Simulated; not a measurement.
# Relative stability

Two relaxed structures of C₃H₃O (charge +1), singlet (PBE0-D4/def2-TZVP; forces vanish, vibrations not checked).

A:

C1  (-1.042, 0.127, -0.548)
C2  (-0.735, -1.116, -0.113)
C3  (0.257, -0.184, -0.234)
O4  (1.492, 0.070, -0.106)
H5  (-1.800, 0.821, -0.889)
H6  (-1.076, -2.112, 0.137)
H7  (1.731, 0.982, -0.347)
(Å)

B:

C1  (-1.698, 0.065, -0.393)
C2  (-0.559, 0.106, 0.006)
C3  (0.719, 0.196, 0.523)
O4  (1.750, -0.321, 0.001)
H5  (-2.708, 0.023, -0.756)
H6  (0.911, 0.741, 1.448)
H7  (1.584, -0.811, -0.828)
(Å)

Basis: def2-TZVPP; cores frozen in the correlated methods. B3LYP uses VWN-RPA correlation.

Q: Which structure is lower at CCSD(T), and by how much? (An estimate is asked for; the value comes from the calculation.)

A: By the calculation: A, by 10.92 kcal/mol (electronic energy, against the other). By their contacts, A is C₃H₃O ([OH][C]1[CH][CH]1), total charge +1 and B is C₃H₃O ([CH][C][CH][OH]), total charge +1.

All methods give the same order:

```
   method  E(B) − E(A) (kcal/mol)
   PBE-D4                   12.35
r2SCAN-D4                   13.62
  PBE0-D4                   17.47
 B3LYP-D4                   10.50
  wB97M-V                   15.27
       HF                   18.83
      MP2                   11.78
     CCSD                   12.95
  CCSD(T)                   10.92
```

No T1 diagnostic of these runs exceeds 0.020.

Labels in which every atom is bracketed show which atoms are joined, not bond orders.

For scale, one of the runs: CCSD(T)/def2-TZVPP, 166 basis functions, launched by `dft run in.yaml --threads 2 --pin off --events-out ev --progress --plain --max-ram 4352MiB`. Hardware: 2 CPU threads of an Arm Neoverse V1, shared host. Wall time 34 s; peak host memory 1.4 GiB.
